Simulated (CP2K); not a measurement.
# CH4OS2 (SMILES OC(S)S): a chain of runs

We compute a geometry optimisation (singlet CH4OS2, DFTB3-DIAG), then energy and forces (doublet [CH4OS2]−, DFTB3-DIAG), then a structure relaxation (doublet [CH4OS2]−, DFTB3-DIAG), then energy and gradient (singlet CH4OS2, DFTB3-DIAG) of CH4OS2. 

The calculation is run with CP2K 2026.2.

6 further runs of the same task are left out: 4 that didn't finish, 2 set aside as unsound or not needed.

## (1) The system as given

CH4OS2 has 8 atoms, charge 0, and is taken as a singlet. SMILES: `OC(S)S`. Geometry: relaxed at GFN2-xTB. This is one conformer, not always the lowest. The run starts from this shape.

Bond lengths: O1–C2 1.354 Å, C2–S3 1.859 Å, C2–S4 1.861 Å, O1–H5 0.968 Å, C2–H6 1.091 Å, S3–H7 1.329 Å, S4–H8 1.330 Å. Angles: O1–C2–S3 110.7°, O1–C2–S4 110.6°, S3–C2–S4 111.4°, O1–C2–H6 108.4°, S3–C2–H6 107.9°, S4–C2–H6 107.8°, C2–O1–H5 110.9°, C2–S3–H7 96.0°, C2–S4–H8 96.0°.

## (2) A geometry optimisation at DFTB3-DIAG (run 1)

File molecule.xyz:

```xyz
8

O     -0.407330     1.451150    -0.751600
C      0.040520     0.423050     0.006560
S      1.103510    -0.721690    -1.001210
S     -1.385290    -0.485050     0.784410
H     -0.959810     1.130010    -1.478180
H      0.655290     0.830280     0.810190
H      1.598600    -1.395870     0.031310
H     -0.645490    -1.231880     1.598520
```

File molecule.inp:

```
&FORCE_EVAL
  METHOD Quickstep
  &DFT
    &QS
      METHOD DFTB
      EPS_DEFAULT 1.0E-10
      &DFTB
        SELF_CONSISTENT T
        DIAGONAL_DFTB3 T
        HB_SR_GAMMA T
        &PARAMETER
          PARAM_FILE_PATH DFTB/scc
          PARAM_FILE_NAME scc_parameter
          UFF_FORCE_FIELD uff_table
        &END
      &END
    &END
    &POISSON
      PERIODIC NONE
      POISSON_SOLVER ANALYTIC
    &END
    &SCF
      SCF_GUESS ATOMIC
      EPS_SCF 1.0E-07
      MAX_SCF 150
      ADDED_MOS 8
      &DIAGONALIZATION
        ALGORITHM STANDARD
      &END
      &MIXING
        METHOD DIRECT_P_MIXING
        ALPHA 0.4
      &END
      &SMEAR ON
        METHOD FERMI_DIRAC
        ELECTRONIC_TEMPERATURE [K] 300
      &END
    &END
    &PRINT
      &MOMENTS
        PERIODIC F
        REFERENCE COM
        MAX_MOMENT 1
      &END
      &MULLIKEN OFF
      &END
      &HIRSHFELD OFF
      &END
    &END
  &END
  &SUBSYS
    &CELL
      ABC 13 12.8 13.1
      PERIODIC NONE
    &END
    &TOPOLOGY
      COORD_FILE_NAME molecule.xyz
      COORD_FILE_FORMAT XYZ
      &CENTER_COORDINATES
      &END
    &END
    &KIND O
      DFTB3_PARAM -0.1575
    &END
    &KIND C
      DFTB3_PARAM -0.1492
    &END
    &KIND S
      DFTB3_PARAM -0.11
    &END
    &KIND H
      DFTB3_PARAM -0.1857
    &END
  &END
&END
&MOTION
  &GEO_OPT
    OPTIMIZER BFGS
    MAX_ITER 100
    MAX_FORCE 4.5E-04
    RMS_FORCE 3.0E-04
  &END
  &PRINT
    &TRAJECTORY
      &EACH
        GEO_OPT 1
      &END
    &END
    &FORCES ON
      &EACH
        GEO_OPT 1
      &END
    &END
    &RESTART OFF
    &END
    &RESTART_HISTORY OFF
    &END
  &END
&END
&GLOBAL
  PROJECT_NAME molecule
  RUN_TYPE GEO_OPT
  PRINT_LEVEL LOW
&END
```

Launch:

```
$ OMP_NUM_THREADS=1 cp2k.psmp molecule.inp > molecule.out
```

The program printed:

```text
CP2K| version string:                                       CP2K version 2026.2
[...]
 GLOBAL| Method name                                                        CP2K
[...]
 GLOBAL| Run type                                                        GEO_OPT
[...]
                             - Atoms:                                          8
[...]
                             - Spherical basis functions:                     30
[...]
 Number of electrons:                                                         26
[...]
     1 P_Mix/Diag. 0.40E+00    0.0     1.16024949        -9.8555115662 -9.86E+00
[...]
  *** SCF run converged in    12 steps ***
[...]
 ENERGY| Total FORCE_EVAL ( QS ) energy [hartree]            -11.372955856535061
[...]
 OPT| Step number                                                              0
[...]
 OPT| Total energy [hartree]                                      -11.3729558565
[...]
 OPT| Step number                                                              7
[...]
 OPT| Total energy [hartree]                                      -11.3762575984
[...]
 OPT| Step number                                                              8
[...]
 OPT| Total energy [hartree]                                      -11.3762589143
[...]
 ***                    GEOMETRY OPTIMIZATION COMPLETED                      ***
[...]
     7 DIIS/Diag.  0.48E-07    0.0     0.00000005       -11.3762589143 -1.41E-10
  *** SCF run converged in     7 steps ***
[...]
  Fermi energy:                                                -0.10902747340174
[...]
 TB_DIPOLE| Moment [Debye]          0.52838843      -0.81669580       0.81435760
 TB_DIPOLE| Derivative [a.u.]       0.00000000       0.00000000       0.00000000
 ENERGY| Total FORCE_EVAL ( QS ) energy [hartree]            -11.376258914323992
[...]
```

Wall time 0.73 s (1 thread of Arm Neoverse N1, shared host); peak memory 0.14 GiB.

Step by step:

```csv
step,energy from the first frame kept (eV),largest force (eV/Å)
1,0.0000,0.7555
2,-0.0194,0.2000
3,-0.0237,0.1696
4,-0.0272,0.1104
5,-0.0295,0.0932
6,-0.0299,0.0745
7,-0.0301,0.0399
8,-0.0302,0.0177
9,-0.0302,0.0177
```

After the run. Bond lengths: O1–C2 1.406 Å, C2–S3 1.861 Å, C2–S4 1.861 Å, O1–H5 0.976 Å, C2–H6 1.113 Å, S3–H7 1.353 Å, S4–H8 1.353 Å. Angles: O1–C2–S3 108.6°, O1–C2–S4 108.6°, S3–C2–S4 111.4°, O1–C2–H6 108.2°, S3–C2–H6 109.9°, S4–C2–H6 110.0°, C2–O1–H5 109.2°, C2–S3–H7 99.6°, C2–S4–H8 99.6°.

## (3) The doublet anion: energy and forces at DFTB3-DIAG (run 2)

File molecule.xyz:

```xyz
8

O      5.966198     7.845048     5.709128
C      6.456654     6.811339     6.527101
S      7.503574     5.677107     5.487208
S      5.009818     5.908541     7.272660
H      5.419481     7.459230     4.998623
H      7.075881     7.268901     7.331276
H      8.045802     4.913746     6.463680
H      5.669352     5.094957     8.128959
```

File job.inp:

```
&GLOBAL
   PROJECT job
   RUN_TYPE ENERGY_FORCE
   PRINT_LEVEL MEDIUM
&END GLOBAL

&FORCE_EVAL
   METHOD Quickstep
   &DFT
      CHARGE -1
      MULTIPLICITY 2
      UKS T
      # Quickstep
      &QS
         METHOD DFTB
         EPS_DEFAULT 1.0E-10
         &DFTB
            SELF_CONSISTENT T
            DIAGONAL_DFTB3 T
            HB_SR_GAMMA T
            &PARAMETER
               PARAM_FILE_PATH DFTB/scc
               PARAM_FILE_NAME scc_parameter
               UFF_FORCE_FIELD uff_table
            &END PARAMETER
         &END DFTB
      &END QS
      &POISSON
         PERIODIC NONE
         POISSON_SOLVER ANALYTIC
      &END POISSON
      &SCF
         SCF_GUESS ATOMIC
         EPS_SCF 1.0E-07
         MAX_SCF 50
         &OT
            MINIMIZER DIIS
            PRECONDITIONER FULL_SINGLE_INVERSE
         &END OT
         &OUTER_SCF
            EPS_SCF 1.0E-07
            MAX_SCF 5
         &END OUTER_SCF
      &END SCF
      # extra output
      &PRINT
         &MOMENTS
            PERIODIC F
            REFERENCE COM
            MAX_MOMENT 1
         &END MOMENTS
         &MO_CUBES
            NLUMO 5
            NHOMO -1
            WRITE_CUBE F
         &END MO_CUBES
         &HIRSHFELD OFF
         &END HIRSHFELD
      &END PRINT
   &END DFT
   &SUBSYS
      &CELL
         ABC 13 12.9 13.1
         PERIODIC NONE
      &END CELL
      &TOPOLOGY
         COORD_FILE_NAME molecule.xyz
         COORD_FILE_FORMAT XYZ
         &CENTER_COORDINATES
         &END CENTER_COORDINATES
      &END TOPOLOGY
      &KIND O
         DFTB3_PARAM -0.1575
      &END KIND
      &KIND C
         DFTB3_PARAM -0.1492
      &END KIND
      &KIND S
         DFTB3_PARAM -0.11
      &END KIND
      &KIND H
         DFTB3_PARAM -0.1857
      &END KIND
   &END SUBSYS
   &PRINT
      &FORCES ON
      &END FORCES
   &END PRINT
&END FORCE_EVAL
```

Launch:

```
$ OMP_NUM_THREADS=1 cp2k.psmp -i job.inp -o job.out
```

The program printed:

```text
CP2K| version string:                                       CP2K version 2026.2
[...]
 GLOBAL| Method name                                                        CP2K
[...]
 GLOBAL| Run type                                                   ENERGY_FORCE
[...]
                             - Atoms:                                          8
[...]
                             - Spherical basis functions:                     30
[...]
 Number of electrons:                                                         14
[...]
     1 OT DIIS     0.80E-01    0.0     0.10182040        -8.8721182568 -8.87E+00
[...]
     7 OT DIIS     0.80E-01    0.0     0.00000010       -11.3287346475 -1.05E-11
  *** SCF run converged in     7 steps ***
[...]
 ENERGY| Total FORCE_EVAL ( QS ) energy [hartree]            -11.328734647550919
 FORCES| Atomic forces [hartree/bohr]
 FORCES|   Atom     x               y               z               |f|
 FORCES|      1 -2.82907314E-03  1.66758906E-02 -6.13401477E-03   1.79920849E-02
 FORCES|      2  1.16004236E-02  5.13795766E-03  1.59007756E-02   2.03421509E-02
 FORCES|      3  3.45983311E-02 -1.92484628E-02 -4.33965399E-02   5.87435742E-02
 FORCES|      4 -5.39147308E-02 -1.04329838E-02  2.02440973E-02   5.85275049E-02
 FORCES|      5  2.06193179E-03 -6.40364432E-03  3.68784987E-03   7.67192674E-03
 FORCES|      6  4.10112958E-03  1.03396111E-02  4.41093718E-03   1.19659178E-02
 FORCES|      7 -5.91631811E-03  2.75926311E-03  8.46937159E-03   1.06932973E-02
 FORCES|      8  1.02983060E-02  1.17236842E-03 -3.18247681E-03   1.08424035E-02
 FORCES| Sum     2.08166817E-17  1.21430643E-16  8.67361738E-17
 FORCES| Total atomic force                                       1.50671494E-16
[...]
```

It took 1.7 s on 1 thread of Arm Neoverse N1, shared host; peak memory 0.14 GiB.

## (4) The doublet anion: a structure relaxation at DFTB3-DIAG (run 3)

molecule.xyz is that of step 3.

File run.inp:

```
&FORCE_EVAL
   METHOD QS
   &DFT
      CHARGE -1
      MULTIPLICITY 2
      UKS T
      ! Quickstep
      &QS
         METHOD DFTB
         EPS_DEFAULT 1.0E-10
         &DFTB
            SELF_CONSISTENT T
            DIAGONAL_DFTB3 T
            HB_SR_GAMMA T
            &PARAMETER
               PARAM_FILE_PATH DFTB/scc
               PARAM_FILE_NAME scc_parameter
               UFF_FORCE_FIELD uff_table
            &END PARAMETER
         &END DFTB
      &END QS
      &POISSON
         PERIODIC NONE
         POISSON_SOLVER ANALYTIC
      &END POISSON
      ! self-consistent field
      &SCF
         SCF_GUESS ATOMIC
         EPS_SCF 1.0E-07
         MAX_SCF 50
         &OT ON
            MINIMIZER DIIS
            PRECONDITIONER FULL_SINGLE_INVERSE
         &END OT
         &OUTER_SCF
            EPS_SCF 1.0E-07
            MAX_SCF 5
         &END OUTER_SCF
      &END SCF
      ! extra output
      &PRINT
         &MOMENTS
            PERIODIC F
            REFERENCE COM
            MAX_MOMENT 1
         &END MOMENTS
         &MULLIKEN OFF
         &END MULLIKEN
         &HIRSHFELD OFF
         &END HIRSHFELD
      &END PRINT
   &END DFT
   &SUBSYS
      ! box in angstrom
      &CELL
         ABC [angstrom] 13 12.9 13.1
         PERIODIC NONE
      &END CELL
      &TOPOLOGY
         COORD_FILE_NAME molecule.xyz
         COORD_FILE_FORMAT XYZ
         &CENTER_COORDINATES
         &END CENTER_COORDINATES
      &END TOPOLOGY
      &KIND O
         DFTB3_PARAM -0.1575
      &END KIND
      &KIND C
         DFTB3_PARAM -0.1492
      &END KIND
      &KIND S
         DFTB3_PARAM -0.11
      &END KIND
      &KIND H
         DFTB3_PARAM -0.1857
      &END KIND
   &END SUBSYS
&END FORCE_EVAL

&MOTION
   &GEO_OPT
      OPTIMIZER BFGS
      MAX_ITER 100
      MAX_FORCE 4.5E-04
      RMS_FORCE 3.0E-04
   &END GEO_OPT
   ! extra output
   &PRINT
      &TRAJECTORY
         &EACH
            GEO_OPT 1
         &END EACH
      &END TRAJECTORY
      &FORCES ON
         &EACH
            GEO_OPT 1
         &END EACH
      &END FORCES
      &RESTART OFF
      &END RESTART
      &RESTART_HISTORY OFF
      &END RESTART_HISTORY
   &END PRINT
&END MOTION

&GLOBAL
   PROJECT_NAME run
   RUN_TYPE GEO_OPT
   PRINT_LEVEL LOW
&END GLOBAL
```

Launch:

```
$ OMP_NUM_THREADS=1 cp2k.psmp -i run.inp -o run.out
```

The program printed:

```text
CP2K| version string:                                       CP2K version 2026.2
[...]
 GLOBAL| Method name                                                        CP2K
[...]
 GLOBAL| Run type                                                        GEO_OPT
[...]
 *** WARNING in qs_kind_types.F:2297 :: Information provided in the input ***
 *** file regarding BASIS for KIND <O> will be ignored!                   ***
[...]
                             - Atoms:                                          8
[...]
                             - Spherical basis functions:                     30
[...]
 Number of electrons:                                                         14
[...]
     1 OT DIIS     0.80E-01    0.0     0.10182040        -8.8721182568 -8.87E+00
[...]
  *** SCF run converged in     7 steps ***
[...]
 ENERGY| Total FORCE_EVAL ( QS ) energy [hartree]            -11.328734647550919
[...]
 OPT| Step number                                                              0
[...]
 OPT| Total energy [hartree]                                      -11.3287346476
[...]
 OPT| Step number                                                             74
[...]
 OPT| Total energy [hartree]                                      -11.3680352502
[...]
 OPT| Step number                                                             75
[...]
 OPT| Total energy [hartree]                                      -11.3680352635
[...]
 ***                    GEOMETRY OPTIMIZATION COMPLETED                      ***
[...]
    11 OT DIIS     0.80E-01    0.0     0.00000009       -11.3680352635 -7.88E-12
  *** SCF run converged in    11 steps ***
[...]
 TB_DIPOLE| Moment [Debye]         -2.48382266      -0.15951014       0.85607264
 TB_DIPOLE| Derivative [a.u.]       0.00000000       0.00000000       0.00000000
 ENERGY| Total FORCE_EVAL ( QS ) energy [hartree]            -11.368035263537775
[...]
```

Run time: 33 s. Hardware: 1 thread of Arm Neoverse N1, shared host; peak memory 0.14 GiB.

Step by step:

| step | energy from the first frame kept (eV) | largest force (eV/Å) |
| --- | --- | --- |
| 1 | 0.0000 | 1.6312 |
| 5 | -0.3886 | 0.2318 |
| 9 | -0.4060 | 0.1032 |
| 13 | -0.4139 | 0.1660 |
| 17 | -0.4482 | 0.8099 |
| 21 | -0.5211 | 0.7881 |
| 25 | -0.5706 | 0.1807 |
| 29 | -0.5849 | 0.1066 |
| 33 | -0.5944 | 0.2972 |
| 37 | -0.6006 | 0.4868 |
| 41 | -0.6106 | 0.0469 |
| 45 | -0.6111 | 0.0137 |
| 49 | -0.6112 | 0.0160 |
| 53 | -0.6117 | 0.0523 |
| 57 | -0.6125 | 0.0912 |
| 61 | -0.6131 | 0.0362 |
| 65 | -0.5575 | 1.4594 |
| 69 | -0.6141 | 0.0114 |
| 73 | -0.6142 | 0.0055 |
| 76 | -0.6142 | 0.0008 |

After the run. Bond lengths: O1–C2 1.426 Å, C2–S4 1.827 Å, O1–H5 0.976 Å, C2–H6 1.117 Å, S3–H7 1.346 Å, S4–H8 1.360 Å. Angles: O1–C2–S4 111.4°, O1–C2–H6 108.3°, S4–C2–H6 110.4°, C2–O1–H5 105.5°, C2–S4–H8 97.3°. A long bond or contact: C2–S3 2.430 Å.

## (5) Energy and gradient at DFTB3-DIAG (run 4)

File molecule.xyz:

```xyz
8

O      5.699313     7.725035     5.571815
C      6.345713     7.115955     6.687344
S      8.017413     5.698509     5.637522
S      5.155230     6.203089     7.730748
H      5.533866     7.000188     4.939246
H      6.849469     7.916834     7.281007
H      7.922760     4.921490     6.731909
H      5.400372     4.962609     7.228752
```

molecule.inp, as its differences from that of step 2:

```diff
@@ -1 +1,7 @@
+&GLOBAL
+  PROJECT molecule
+  RUN_TYPE ENERGY_FORCE
+  PRINT_LEVEL MEDIUM
+&END
+
 &FORCE_EVAL
@@ -17,2 +23,3 @@
     &END
+    ! isolated system
     &POISSON
@@ -44,3 +51,10 @@
       &END
-      &MULLIKEN OFF
+      &MO ON
+        ENERGIES T
+        OCCUPATION_NUMBERS T
+        NDIGITS 6
+        &EACH
+          QS_SCF 0
+        &END
+        ADD_LAST NUMERIC
       &END
@@ -50,5 +64,7 @@
   &END
+  ! atoms, cell and kinds
   &SUBSYS
+    ! box in angstrom
     &CELL
-      ABC 13 12.8 13.1
+      ABC 12.9 13 12.8
       PERIODIC NONE
@@ -74,24 +90,5 @@
   &END
-&END
-&MOTION
-  &GEO_OPT
-    OPTIMIZER BFGS
-    MAX_ITER 100
-    MAX_FORCE 4.5E-04
-    RMS_FORCE 3.0E-04
-  &END
+  ! extra output
   &PRINT
-    &TRAJECTORY
-      &EACH
-        GEO_OPT 1
-      &END
-    &END
     &FORCES ON
-      &EACH
-        GEO_OPT 1
-      &END
-    &END
-    &RESTART OFF
-    &END
-    &RESTART_HISTORY OFF
     &END
@@ -99,6 +96 @@
 &END
-&GLOBAL
-  PROJECT_NAME molecule
-  RUN_TYPE GEO_OPT
-  PRINT_LEVEL LOW
-&END
```

Launch:

```
$ OMP_NUM_THREADS=1 cp2k.psmp -i molecule.inp -o molecule.out
```

The program printed:

```text
CP2K| version string:                                       CP2K version 2026.2
[...]
 GLOBAL| Method name                                                        CP2K
[...]
 GLOBAL| Run type                                                   ENERGY_FORCE
[...]
                             - Atoms:                                          8
[...]
                             - Spherical basis functions:                     30
[...]
 Number of electrons:                                                         26
[...]
     1 P_Mix/Diag. 0.40E+00    0.0     1.03755863        -9.9044417944 -9.90E+00
[...]
    13 DIIS/Diag.  0.69E-07    0.0     0.00000007       -11.3287402912 -1.24E-14
  *** SCF run converged in    13 steps ***
[...]
  Fermi energy:                                                -0.19369347069370
[...]
 ENERGY| Total FORCE_EVAL ( QS ) energy [hartree]            -11.328740291212084
 FORCES| Atomic forces [hartree/bohr]
 FORCES|   Atom     x               y               z               |f|
 FORCES|      1  2.12599996E-02 -1.92522200E-02  1.99516571E-02   3.49385772E-02
 FORCES|      2  1.07749775E-02 -1.87576745E-03 -3.41645807E-02   3.58725134E-02
 FORCES|      3 -4.21760450E-02  3.59069210E-02  2.90663717E-02   6.25538145E-02
 FORCES|      4  1.54358854E-02 -7.16806743E-03 -1.14675947E-02   2.05220242E-02
 FORCES|      5 -8.44732490E-03  2.74443214E-03 -4.33279635E-03   9.88242531E-03
 FORCES|      6  4.40795036E-03 -5.02472582E-03 -3.75631293E-03   7.66731914E-03
 FORCES|      7  3.93751569E-03 -6.18205704E-03  1.93864392E-03   7.58156971E-03
 FORCES|      8 -5.19295867E-03  8.51484566E-04  2.76461184E-03   5.94431866E-03
 FORCES| Sum     1.04083409E-17  4.16333634E-17  6.93889390E-18
 FORCES| Total atomic force                                       4.34720457E-17
[...]
```

Run time: 0.5 s. Hardware: 1 thread of Arm Neoverse N1, shared host; peak memory 0.14 GiB.

## (6) Results

```
                                                    quantity         value
                  run 1, DFTB3-DIAG: total energy at the end  -11.37626 Eh
run 1, DFTB3-DIAG: dipole moment (from atomic charges alone)        1.27 D
                          doublet anion, run 2: total energy  -11.32873 Eh
              doublet anion, run 2: largest force on an atom    3.021 eV/Å
               doublet anion, run 3: total energy at the end  -11.36804 Eh
                             run 4, DFTB3-DIAG: total energy  -11.32874 Eh
run 4, DFTB3-DIAG: dipole moment (from atomic charges alone)        1.29 D
                              run 4, DFTB3-DIAG: HOMO energy      -6.36 eV
                              run 4, DFTB3-DIAG: LUMO energy      -4.37 eV
                            run 4, DFTB3-DIAG: HOMO–LUMO gap       1.99 eV
                 run 4, DFTB3-DIAG: largest force on an atom    3.217 eV/Å
```

In words: The dipole (run 1, DFTB3-DIAG) comes from point charges on the atoms alone, without atomic dipoles, so it is partial. The largest force (run 4, DFTB3-DIAG) is 3.22 eV/Å: the shape isn't a stationary point for this species at this level. The optimisation (run 1, DFTB3-DIAG) took 8 steps and changed the energy by -0.090 eV. The optimisation (doublet anion, run 3) took 75 steps and changed the energy by -1.069 eV. The dipole (run 4, DFTB3-DIAG) comes from point charges on the atoms alone, without atomic dipoles, so it is partial.
